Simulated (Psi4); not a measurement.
# SVWN5/cc-pVDZ run of C3H8S2 (methyl ethyl disulfide)

Aim: the vertical singlet–triplet gap of C3H8S2 (methyl ethyl disulfide) at SVWN5/cc-pVDZ, from 2 runs. 

The results are computed with Psi4 1.11.

1 further run of the same task is left out (set aside as unsound or not needed).

### 1 The system as given

The species is C3H8S2 (13 atoms), meant as a singlet with charge 0. SMILES: `CCSSC`. The shape is that of a PBE0-D4/def2-TZVP optimisation. This is one conformer, not always the lowest.

Bond lengths: C1–C2 1.512 Å, C2–S3 1.816 Å, S3–S4 2.028 Å, S4–C5 1.805 Å, C1–H6 1.092 Å, C1–H7 1.092 Å, C1–H8 1.094 Å, C2–H9 1.095 Å, C2–H10 1.092 Å, C5–H11 1.093 Å, C5–H12 1.089 Å, C5–H13 1.090 Å. Some angles: C1–C2–S3 114.1°, C2–S3–S4 103.8°, S3–S4–C5 103.2°, C1–C2–H9 111.5°, C1–C2–H10 111.8°, S3–C2–H9 103.3°, S3–C2–H10 108.6°, C2–C1–H6 110.5°, C2–C1–H7 111.0°, C2–C1–H8 110.5°.

### 2 Energy and gradient at SVWN5/cc-pVDZ

Input file run.py:

```python
import psi4

psi4.set_memory(1600000000)
psi4.set_num_threads(1)
psi4.core.set_output_file('psi4.out', False)

molecule = psi4.geometry("""
0 1
C     -0.754600    -1.111400     1.596000
C      0.476600    -1.029400     0.722400
S      0.129800    -1.112800    -1.058200
S     -0.933400     0.575000    -1.424800
C      0.348000     1.811000    -1.723300
H     -1.434300    -0.285200     1.378000
H     -1.291200    -2.047100     1.428500
H     -0.479000    -1.054000     2.652700
H      1.143700    -1.881700     0.888600
H      1.055200    -0.124700     0.922000
H     -0.173100     2.734700    -1.985900
H      0.986200     1.506900    -2.551900
H      0.946500     1.983900    -0.829200
units angstrom
symmetry c1
""")

psi4.set_options({
    'basis': 'cc-pVDZ',
    'puream': True,
    'e_convergence': 1e-09,
    'd_convergence': 1e-08,
    'scf_type': 'pk',
    'dft_radial_points': 99,
    'dft_spherical_points': 590,
})

e_tot = psi4.gradient("scf", dft_functional={"name": "SVWN5", "x_functionals": {"LDA_X": {}}, "c_functionals": {"LDA_C_VWN": {}}})
print('gradient / Eh bohr^-1')
print(e_tot.np.round(6))
```

Launch:

```sh
$ python run.py
```

psi4.out:

```text
[...]
  Running in c1 symmetry.
[...]
  Nuclear repulsion =  299.650437936266201
[...]
  Multiplicity = 1
[...]
  Nalpha       = 29
  Nbeta        = 29
[...]
    Number of basis functions: 118
[...]
   @RKS iter   1:  -910.98072170159810    3.09373e-01   9.41798e-03 ADIIS/DIIS
[...]
   @RKS iter  13:  -911.64917373613901   -1.27329e-11   9.12067e-09 DIIS
[...]
    Orbital Energies [Eh]
    ---------------------
    Doubly Occupied:
       1A    -87.730549     2A    -87.727005     3A     -9.809724
       4A     -9.803593     5A     -9.774412     6A     -7.648706
       7A     -7.645462     8A     -5.707285     9A     -5.704096
      10A     -5.702162    11A     -5.698737    12A     -5.693738
      13A     -5.690585    14A     -0.759535    15A     -0.704029
      16A     -0.638473    17A     -0.574566    18A     -0.511158
      19A     -0.421483    20A     -0.402247    21A     -0.383518
      22A     -0.378497    23A     -0.369253    24A     -0.336397
      25A     -0.319766    26A     -0.303039    27A     -0.279700
      28A     -0.206216    29A     -0.200084
[...]
  @RKS Final Energy:  -911.64917373613901
   => Energetics <=
    Nuclear Repulsion Energy =            299.6504379362662007
    One-Electron Energy =               -1854.9618763101502736
    Two-Electron Energy =                 710.4028249050841168
    DFT Exchange-Correlation Energy =     -66.7405602673390348
    Empirical Dispersion Energy =           0.0000000000000000
    VV10 Nonlocal Energy =                  0.0000000000000000
    Total Energy =                       -911.6491737361390051
[...]
 Multipole Moments:
 ------------------------------------------------------------------------------------
     Multipole            Electronic (a.u.)      Nuclear  (a.u.)        Total (a.u.)
 ------------------------------------------------------------------------------------
 L = 1.  Multiply by 2.5417464519 to convert [e a0] to [Debye]
 Dipole X            :         -1.8911642            2.3703750            0.4792109
 Dipole Y            :         -1.7736629            2.1869401            0.4132772
 Dipole Z            :         -6.1540369            6.6360677            0.4820308
 Magnitude           :                                                    0.7954840
[...]
  -Total Gradient:
     Atom            X                  Y                   Z
    ------   -----------------  -----------------  -----------------
       1       -0.012918191083     0.000129337352     0.008086295051
       2        0.016246131539     0.000414983900    -0.001910942500
       3       -0.006139837834     0.010795323716     0.002555372732
       4        0.010156260608    -0.007303460645     0.000456567498
       5        0.005557728068     0.006825272915    -0.001806189048
       6        0.007979283175    -0.010284976757     0.003403287278
       7        0.006273417159     0.010669680038     0.002134756548
       8       -0.002760293677    -0.000832128537    -0.011716760061
       9       -0.008028390710     0.009680336897    -0.001183167956
      10       -0.007474424895    -0.011106359964    -0.002099956052
      11        0.006137845978    -0.010520271049     0.002945243204
      12       -0.007723278573     0.003759177907     0.010213115844
[...]
```

The script printed:

```text
gradient / Eh bohr^-1
[[-0.012918  0.000129  0.008086]
 [ 0.016246  0.000415 -0.001911]
 [-0.00614   0.010795  0.002555]
 [ 0.010156 -0.007303  0.000457]
 [ 0.005558  0.006825 -0.001806]
 [ 0.007979 -0.010285  0.003403]
 [ 0.006273  0.01067   0.002135]
 [-0.00276  -0.000832 -0.011717]
 [-0.008028  0.00968  -0.001183]
 [-0.007474 -0.011106 -0.0021  ]
 [ 0.006138 -0.01052   0.002945]
 [-0.007723  0.003759  0.010213]
 [-0.007313 -0.002227 -0.011073]]
```

Wall time 1.8 min (1 thread of Intel Xeon Platinum 8488C (Sapphire Rapids), shared host); peak memory 0.83 GiB.

### 3 The triplet: the energy at USVWN5/cc-pVDZ

Input file run.py:

```python
import psi4

psi4.set_memory(1600000000)
psi4.set_num_threads(1)
psi4.set_output_file('run.log', False)

molecule = psi4.geometry("""
0 3
C     -0.754600    -1.111400     1.596000
C      0.476600    -1.029400     0.722400
S      0.129800    -1.112800    -1.058200
S     -0.933400     0.575000    -1.424800
C      0.348000     1.811000    -1.723300
H     -1.434300    -0.285200     1.378000
H     -1.291200    -2.047100     1.428500
H     -0.479000    -1.054000     2.652700
H      1.143700    -1.881700     0.888600
H      1.055200    -0.124700     0.922000
H     -0.173100     2.734700    -1.985900
H      0.986200     1.506900    -2.551900
H      0.946500     1.983900    -0.829200
symmetry c1
""")

options = {'basis': 'cc-pVDZ', 'reference': 'uks', 'puream': True, 'e_convergence': 1e-09, 'd_convergence': 1e-08, 'scf_type': 'pk', 'dft_radial_points': 99, 'dft_spherical_points': 590, 'maxiter': 100}
psi4.set_options(options)

E = psi4.energy("scf", dft_functional={"name": "SVWN5", "x_functionals": {"LDA_X": {}}, "c_functionals": {"LDA_C_VWN": {}}}, molecule=molecule)
print(f'total energy {E:.8f} hartree = {E * 27.211386:.5f} eV')
```

Launch:

```sh
$ python run.py
```

run.log:

```text
[...]
  Running in c1 symmetry.
[...]
  Nuclear repulsion =  299.650437936266201
[...]
  Multiplicity = 3
[...]
  Nalpha       = 30
  Nbeta        = 28
[...]
    Number of basis functions: 118
[...]
   @UKS iter   1:  -910.80540963871726    4.84685e-01   9.47934e-03 ADIIS/DIIS
[...]
   @UKS iter  20:  -911.49242511010880   -4.54747e-12   5.72133e-09 DIIS
[...]
   @S^2 Observed:                2.002013786E+00
[...]
    Orbital Energies [Eh]
    ---------------------
    Alpha Occupied:
       1A    -87.720160     2A    -87.716269     3A     -9.815576
       4A     -9.809937     5A     -9.784283     6A     -7.641566
       7A     -7.637816     8A     -5.696866     9A     -5.695207
      10A     -5.692917    11A     -5.691576    12A     -5.691023
      13A     -5.687346    14A     -0.765620    15A     -0.710440
      16A     -0.644787    17A     -0.580343    18A     -0.518809
      19A     -0.425080    20A     -0.409559    21A     -0.389817
      22A     -0.386082    23A     -0.374403    24A     -0.343301
      25A     -0.325550    26A     -0.312213    27A     -0.282037
      28A     -0.223263    29A     -0.220344    30A     -0.042068
    Alpha Virtual:
[...]
  @UKS Final Energy:  -911.49242511010880
   => Energetics <=
    Nuclear Repulsion Energy =            299.6504379362662007
    One-Electron Energy =               -1854.9075448812700415
    Two-Electron Energy =                 710.5216847635948625
    DFT Exchange-Correlation Energy =     -66.7570029286998050
    Empirical Dispersion Energy =           0.0000000000000000
    VV10 Nonlocal Energy =                  0.0000000000000000
    Total Energy =                       -911.4924251101087975
[...]
 Multipole Moments:
 ------------------------------------------------------------------------------------
     Multipole            Electronic (a.u.)      Nuclear  (a.u.)        Total (a.u.)
 ------------------------------------------------------------------------------------
 L = 1.  Multiply by 2.5417464519 to convert [e a0] to [Debye]
 Dipole X            :         -1.8276304            2.3703750            0.5427446
 Dipole Y            :         -1.7100782            2.1869401            0.4768619
 Dipole Z            :         -6.0214395            6.6360677            0.6146282
 Magnitude           :                                                    0.9485445
[...]
```

Standard output:

```text
total energy -911.49242511 hartree = -24802.97222 eV
```

Run time: 1.8 min. Hardware: 1 thread of Intel Xeon Platinum 8488C (Sapphire Rapids), shared host; peak memory 0.83 GiB.

### 4 Summary of results

At SVWN5/cc-pVDZ:

| quantity | value |
| --- | --- |
| singlet: total energy | -911.64917 Eh |
| singlet: dipole moment | 2.02 D |
| singlet: HOMO energy | -5.44 eV |
| singlet: LUMO energy | -1.01 eV |
| singlet: HOMO–LUMO gap | 4.44 eV |
| singlet: largest force on an atom | 0.841 eV/Å |
| triplet: total energy | -911.49243 Eh |
| triplet: dipole moment | 2.41 D |
| triplet: HOMO energy (highest over α and β) | -1.14 eV |
| triplet: ⟨S²⟩ | 2.002 |
| vertical energy of the triplet above the singlet | 4.265 eV |

At this shape the triplet lies 4.27 eV (412 kJ/mol) above the singlet. The largest force (singlet) is 0.84 eV/Å: the shape isn't a stationary point for this species at this level.
